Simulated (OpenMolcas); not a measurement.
**A workflow on N2H (dinitrogen monohydride)**

We compute the energy (UHF/STO-3G), then the energy (CASSCF(5,5)/STO-3G), then the energy (CASPT2(5,5)/STO-3G), then a single-point energy (SC-NEVPT2(5,5)/STO-3G), then a single-point energy (MRCI(5,5)/STO-3G) of N2H (dinitrogen monohydride). 

The results are computed with OpenMolcas 26.06.

## Step 1: Starting point

The species is N2H (3 atoms), meant as a doublet with charge 0. SMILES: `[N]=N`. The N2–H3 distance was set to 1.585 Å, away from the relaxed value. At this shape a bond of the SMILES string is far longer than usual.

Bond lengths: N1–N2 1.165 Å. A long bond or contact: N2–H3 1.585 Å.

## Step 2: A single-point energy at UHF/STO-3G (run 1)

step1.input reads:

```
&GATEWAY
 BASLIB=$CurrDir
 COORD
 3
 bohr
 N      1.50636872    -2.13122556     0.60314389
 N     -0.34403220    -1.39610320    -0.33468939
 H     -0.83501328     1.55794691    -0.29494845
 BASIS=STO-3G
 GROUP=NoSym

&SEWARD

&SCF
 UHF
 SPIN=2
 SCRAMBLE=0.25
 PRORBITALS=1 1
```

The basis set STO-3G is read from a file made from the Basis Set Exchange's data (not shown).

The run is started by

```sh
$ export MOLCAS_MEM=1860
$ pymolcas step1.input > step1.log
```

The program printed, shortened:

```text
--- Start Module: gateway ---
[...]
--- Stop Module: gateway /rc=_RC_ALL_IS_WELL_ ---
--- Start Module: seward ---
[...]
      Basis functions           11
--- Stop Module: seward /rc=_RC_ALL_IS_WELL_ ---
--- Start Module: scf ---
[...]
       Convergence after  22 Iterations
[...]
::    Total SCF energy                               -107.9559038983
[...]
      Total spin, S                                     0.6915664593
[...]
      Total electronic charge=   15.000000
      Total            charge=   -0.000000
[...]
      Dipole Moment (debye):
      Origin of the operator (angstrom)=    0.2815   -0.8722    0.0631
                   X= -5.6998E-02               Y=  4.6268E-01               Z=  1.7143E-02           Total=  4.6650E-01
      Quadrupole Moment (debye*angstrom):
[...]
--- Stop Module: scf /rc=_RC_ALL_IS_WELL_ ---
[...]
```

Wall time 1.6 s (1 thread of Arm Neoverse V2, shared host); peak memory 0.37 GiB.

## Step 3: The energy at CASSCF(5,5)/STO-3G (run 2)

step2.inp reads:

```
&gateway
  baslib = $CurrDir
  coord
  3
  bohr
  N      1.50636872    -2.13122556     0.60314389
  N     -0.34403220    -1.39610320    -0.33468939
  H     -0.83501328     1.55794691    -0.29494845
  basis = STO-3G
  group = NoSym

&seward

&rasscf
  fileorb = $CurrDir/step1.UnaOrb
  spin = 2
  nactel = 5 0 0
  inactive = 5
  ras2 = 5
  orblisting = Nothing
  orbappear = Compact
```

The basis set STO-3G is read from a file made from the Basis Set Exchange's data (not shown).

The run is started by

```sh
$ export MOLCAS_MEM=1860
$ pymolcas step2.inp > step2.log
```

The program printed, shortened:

```text
--- Start Module: gateway ---
[...]
--- Stop Module: gateway /rc=_RC_ALL_IS_WELL_ ---
--- Start Module: seward ---
[...]
      Basis functions           11
--- Stop Module: seward /rc=_RC_ALL_IS_WELL_ ---
--- Start Module: rasscf ---
[...]
      Number of active orbitals                  5
[...]
      Spin quantum number                      0.5
[...]
      Active orbitals                            5
[...]
      Number of CSFs                            75
[...]
      Number of root(s) required                 1
[...]
      Convergence after 12 iterations
[...]
      printout of CI-coefficients larger than  0.05 for root  1
      energy=    -108.054690
      conf/sym  11111     Coeff  Weight
             1  22u00  -0.94797 0.89865
             6  2udu0   0.11440 0.01309
            16  2uud0   0.06640 0.00441
            30  20u20  -0.13752 0.01891
            35  ududu  -0.06362 0.00405
            36  uduud  -0.10868 0.01181
[...]
      Natural orbitals and occupation numbers for root  1
      sym 1:   1.905605   1.905452   1.000991   0.093373   0.094579
      ************************************************************************************************************************
      *                                                    Final results                                                     *
[...]
::    RASSCF root number  1 Total energy:   -108.05468966
[...]
      Total electronic charge=   15.000000
      Total            charge=   -0.000000
[...]
      Dipole Moment (debye):
      Origin of the operator (angstrom)=    0.2815   -0.8722    0.0631
                   X= -2.9320E-02               Y=  2.0943E-01               Z=  5.8271E-03           Total=  2.1155E-01
      Quadrupole Moment (debye*angstrom):
[...]
--- Stop Module: rasscf /rc=_RC_ALL_IS_WELL_ ---
[...]
```

Wall time 1.5 s (1 thread of Arm Neoverse V2, shared host); peak memory 0.37 GiB.

## Step 4: A single-point energy at CASPT2(5,5)/STO-3G (run 3)

step3.inp reads:

```
* HN2 CASPT2
&GATEWAY
BasLib=$CurrDir
Coord
3
bohr
N      1.50636872    -2.13122556     0.60314389
N     -0.34403220    -1.39610320    -0.33468939
H     -0.83501328     1.55794691    -0.29494845
Basis=STO-3G
Group=NoSym
&SEWARD
&RASSCF
FileOrb=$CurrDir/step2.RasOrb
Spin=2
Nactel=5 0 0
Inactive=5
Ras2=5
OrbListing=Nothing
OrbAppear=Compact
&CASPT2
Imaginary=0.1
Frozen=2
```

The basis set STO-3G is read from a file made from the Basis Set Exchange's data (not shown).

The run is started by

```sh
$ export MOLCAS_MEM=1860
$ pymolcas step3.inp > step3.log
```

The program printed:

```text
--- Start Module: gateway ---

                                              &GATEWAY

                       available to each process: 1.9 GB of memory, 1 thread

 Basis Set     1 Label: N.STO-3G
 Basis set is read from library:.
 basistype.tbl is not found

 Basis Set     2 Label: H.STO-3G
 Basis set is read from library:.
 basistype.tbl is not found

++    Symmetry information:
      ---------------------

                    Character Table for C1

                             E
                    a        1  x, y, xy, Rz, z, xz, Ry, yz, Rx, I
--

++    Basis set information:
      ----------------------

      Basis set label: N.STO-3G.........

      Electronic valence basis set:
      ------------------
      Associated Effective Charge   7.000000 au
      Associated Actual Charge      7.000000 au
      Nuclear Model: Point charge

      Shell  nPrim  nBasis  Cartesian Spherical Contaminant
         s       6       2        X
         p       3       1        X

      Basis set label: H.STO-3G.........

      Electronic valence basis set:
      ------------------
      Associated Effective Charge   1.000000 au
      Associated Actual Charge      1.000000 au
      Nuclear Model: Point charge

      Shell  nPrim  nBasis  Cartesian Spherical Contaminant
         s       3       1        X
--

++    Molecular structure info:
      -------------------------

                    ************************************************
                    **** Cartesian Coordinates / bohr, angstrom ****
                    ************************************************

     Center  Label                x              y              z                     x              y              z
        1      N1               1.506369      -2.131226       0.603144              0.797136      -1.127796       0.319170
        2      N2              -0.344032      -1.396103      -0.334689             -0.182054      -0.738786      -0.177110
        3      H3              -0.835013       1.557947      -0.294948             -0.441870       0.824430      -0.156080

                    ***************************************
                    *    InterNuclear Distances / bohr    *
                    ***************************************

               1 N1            2 N2            3 H3
    1 N1       0.000000
    2 N2       2.200891        0.000000
    3 H3       4.460788        2.994838        0.000000

                    *******************************************
                    *    InterNuclear Distances / angstrom    *
                    *******************************************

               1 N1            2 N2            3 H3
    1 N1       0.000000
    2 N2       1.164661        0.000000
    3 H3       2.360548        1.584800        0.000000

                    **************************************
                    *    Valence Bond Angles / degree    *
                    **************************************
                          Atom centers                 Phi
                      1 N1       2 N2       3 H3       117.49
--

            Nuclear Potential Energy             26.17029847 au

--- Stop Module: gateway /rc=_RC_ALL_IS_WELL_ ---

--- Start Module: seward ---

                                              &SEWARD

                       available to each process: 1.9 GB of memory, 1 thread

               SEWARD will generate:
                  Multipole Moment integrals up to order  2
                  Kinetic Energy integrals
                  Nuclear Attraction integrals (point charge)
                  One-Electron Hamiltonian integrals
                  Velocity integrals
                  Orbital angular momentum around (  0.5320  -1.6483   0.1193 )
                  Velocity quadrupole around (  0.5320  -1.6483   0.1193 )
                  Two-Electron Repulsion integrals

                   Integrals are discarded if absolute value <: 1.00E-14
                   Integral cutoff threshold is set to       <: 1.00E-16

            Nuclear Potential Energy             26.17029847 au

      Basis set specifications :
      Symmetry species         a
      Basis functions           11

--- Stop Module: seward /rc=_RC_ALL_IS_WELL_ ---

--- Start Module: rasscf ---

                                              &RASSCF

                       available to each process: 1.9 GB of memory, 1 thread

      Header of the ONEINT file:
      --------------------------

      OrdInt status: non-squared

      Cartesian coordinates in angstrom:
      -----------------------------------------------------
      No.  Label        X            Y            Z
      -----------------------------------------------------
       1   N1         0.79713600  -1.12779600   0.31917000
       2   N2        -0.18205400  -0.73878600  -0.17711000
       3   H3        -0.44187000   0.82443000  -0.15608000
      -----------------------------------------------------
      Nuclear repulsion energy =   26.17029847

++    Wave function specifications:
      -----------------------------

      Number of closed shell electrons          10
      Number of electrons in active shells       5
      Max number of holes in RAS1 space          0
      Max nr of electrons in RAS3 space          0
      Number of inactive orbitals                5
      Number of active orbitals                  5
      Number of secondary orbitals               1
      Spin quantum number                      0.5
      State symmetry                             1
--

++    Orbital specifications:
      -----------------------

      Symmetry species                           1
                                                 a
      Frozen orbitals                            0
      Inactive orbitals                          5
      Active orbitals                            5
      RAS1 orbitals                              0
      RAS2 orbitals                              5
      RAS3 orbitals                              0
      Secondary orbitals                         1
      Deleted orbitals                           0
      Number of basis functions                 11
--

++    CI expansion specifications:
      ----------------------------

      Number of CSFs                            75
      Number of determinants                   100
      Number of root(s) required                 1
      Root chosen for geometry opt.              1
      CI root used                               1

      highest root included in the CI            1
      max. size of the explicit Hamiltonian     75
--

++    Optimization specifications:
      ----------------------------

      RASSCF algorithm: Conventional
      Maximum number of macro iterations       200
      Maximum number of SX iterations          100
      Threshold for RASSCF energy            1.000E-08
      Threshold for max MO rotation          1.000E-01
      Threshold for max BLB element          1.000E-04
      Level shift parameter                  5.000E-01
      Make Quasi-Newton update
--

      The MO-coefficients are taken from the file:
      step2.RasOrb
      Title: RASSCF average (pseudo-natural) orbitals

      Total molecular charge    0.00

      ************************************************************************************************************************
      *                                            Wave function control section                                             *
      ************************************************************************************************************************

                                         RASSCF iterations: Energy and convergence statistics
                                         ----------------------------------------------------

          iter iter root      energy       change     param      element    value   shift minimum  type update hh:mm:ss
 Nr of preliminary CI iterations:   1
        1   1    3    1  -108.05468966    0.00E+00  -6.84E-06    3   9 1  4.64E-06   0.01   0.00    SX    NO    0:00:00
        2   1    2    1  -108.05468966   -4.17E-11  -2.75E-06    3   9 1  1.84E-06   0.01   0.00    SX    NO    0:00:00
        3   1    2    1  -108.05468966   -6.98E-12  -1.16E-06    3   9 1  7.24E-07   0.01   0.00    SX    NO    0:00:00
        4   1    2    1  -108.05468966   -1.48E-12   6.53E-07    3   9 1  2.83E-07   0.01   0.00    SX    NO    0:00:00
      Convergence after  4 iterations
        5   1    2    1  -108.05468966   -3.98E-13   6.53E-07    3   9 1  1.11E-07   0.01   0.00    SX    NO    0:00:00

      ************************************************************************************************************************
                                                      Wave function printout:
                       occupation of active orbitals, and spin coupling of open shells (u,d: Spin up or down)
      ************************************************************************************************************************

      Note: transformation to natural orbitals
      has been made, which may change the order of the CSFs.

      printout of CI-coefficients larger than  0.05 for root  1
      energy=    -108.054690
      conf/sym  11111     Coeff  Weight
             1  22u00  -0.94797 0.89865
             6  2udu0   0.11440 0.01309
            16  2uud0   0.06640 0.00441
            30  20u20  -0.13752 0.01891
            35  ududu  -0.06362 0.00405
            36  uduud  -0.10868 0.01181
            41  02u02  -0.16812 0.02826
            66  uuudd   0.07282 0.00530
            75  00u22  -0.05235 0.00274

      Natural orbitals and occupation numbers for root  1
      sym 1:   1.905605   1.905452   1.000991   0.093372   0.094579

      ************************************************************************************************************************
      *                                                    Final results                                                     *
      ************************************************************************************************************************

++    Final optimization conditions:
      ------------------------------

      Average CI energy                            -108.05468966
      RASSCF energy for state  1                   -108.05468966
      Super-CI energy                                -0.00000000
      RASSCF energy change                           -0.00000000
      Max change in MO coefficients               7.474E-07
      Max non-diagonal density matrix element     6.530E-07
      Maximum BLB matrix element                  1.107E-07
      (orbital pair   3,   9 in symmetry   1)
      Norm of electronic gradient            2.347E-07
--

      Final state energy(ies):
      ------------------------

::    RASSCF root number  1 Total energy:   -108.05468966
      Von Neumann Entropy (Root   1) =  1.04738

      Mulliken population analysis for root number:  1
      -----------------------------------------------

++    Molecular charges:
      ------------------

      Mulliken charges per centre
      ---------------------------

                N1      N2      H3
      Total    7.0037  7.0041  0.9921

      N-E     -0.0037 -0.0041  0.0079

      Total electronic charge=   15.000000

      Total            charge=   -0.000000
--

      Expectation values of various properties for root number:  1
      -----------------------------------------------------------

++    Molecular properties:
      ---------------------

      Charge (e):
                      =   -0.0000
      Dipole Moment (debye):
      Origin of the operator (angstrom)=    0.2815   -0.8722    0.0631
                   X= -2.9322E-02               Y=  2.0942E-01               Z=  5.8248E-03           Total=  2.1154E-01
      Quadrupole Moment (debye*angstrom):
      Origin of the operator (angstrom)=    0.2815   -0.8722    0.0631
                  XX= -1.1960E+01              XY=  6.0748E-01              XZ= -9.8300E-01              YY= -1.0332E+01
                  YZ=  3.0382E-01              ZZ= -1.0559E+01
      In traceless form (debye*angstrom)
                  XX= -1.5147E+00              XY=  9.1122E-01              XZ= -1.4745E+00              YY=  9.2763E-01
                  YZ=  4.5573E-01              ZZ=  5.8704E-01
--

      Mulliken spin population analysis for root number:  1
      ---------------------------------------------------

++    Molecular charges:
      ------------------

      Mulliken spin population per centre
      ---------------------------

                N1      N2      H3
      Total    0.2523 -0.1074  0.8552

      Total electronic spin=    1.000000
--

      Average orbitals are written to the RASORB file
      Natural orbitals for root   1 are written to the RASORB.1 file
      Spin density orbitals for root   1 are written to the SPDORB.1 file

--- Stop Module: rasscf /rc=_RC_ALL_IS_WELL_ ---

--- Start Module: caspt2 ---

                                              &CASPT2

                       available to each process: 1.9 GB of memory, 1 thread

 ###############################################################################
 ###    WARNING: User changed nr of frozen orbitals.                         ###
 ###############################################################################

++    Wave function specifications:
      -----------------------------

      Number of closed shell electrons           6
      Number of electrons in active shells       5
      Max number of holes in RAS1 space          0
      Max number of electrons in RAS3 space      0
      Number of inactive orbitals                3
      Number of active orbitals                  5
      Number of secondary orbitals               1
      Spin quantum number                      0.5
      State symmetry                             1
      Number of CSFs                            75
      Number of CASSCF root(s) available         1
      CASPT2 state passed to geometry opt.       1
      A file JOBMIX will be created
      This is a CASSCF or RASSCF reference function
--

++    Orbital specifications:
      -----------------------

      Symmetry species                           1
                                                 a
      Frozen orbitals                            2
      Inactive orbitals                          3
      Active orbitals                            5
      Secondary orbitals                         1
      Deleted orbitals                           0
      Number of basis functions                 11
--

++    CASPT2 specifications:
      ----------------------

      Type of calculation                        SS-CASPT2
      Fock operator                              state-specific
      IPEA shift                                 0.25
      Real shift                                 0.00
      Imaginary shift                            0.10
      The input orbitals will be transformed to quasi-canonical
--

--------------------------------------------------------------------------------
 Estimated memory requirements:
  POLY3 :                   254030
  RHS:                      258787
  SIGMA :                   251500
  PRPCTL:                        0
 Available workspace:    232488718

++ CASPT2 computation for group   1

********************************************************************************
 Multi-State initialization phase begins for group   1
--------------------------------------------------------------------------------
********************************************************************************
 Compute H0 matrices for state    1
--------------------------------------------------------------------------------
--------------------------------------------------------------------------------
 H0 matrices have been computed.

********************************************************************************
  CASPT2 EQUATION SOLUTION
--------------------------------------------------------------------------------
 Invalid disk address                    -8
 I/O error in DaFile_checkarg
 Unit =                    45

--- Stop Module: caspt2 /rc=-6 ---

.########################.
.# Non-zero return code #.
.########################.

    Timing: Wall=1.26 User=0.98 System=0.27
```

It took 1.5 s on 1 thread of Arm Neoverse V2, shared host; peak memory 0.37 GiB.

The job broke off with an error.

(Part 1 of 2 ends here.)
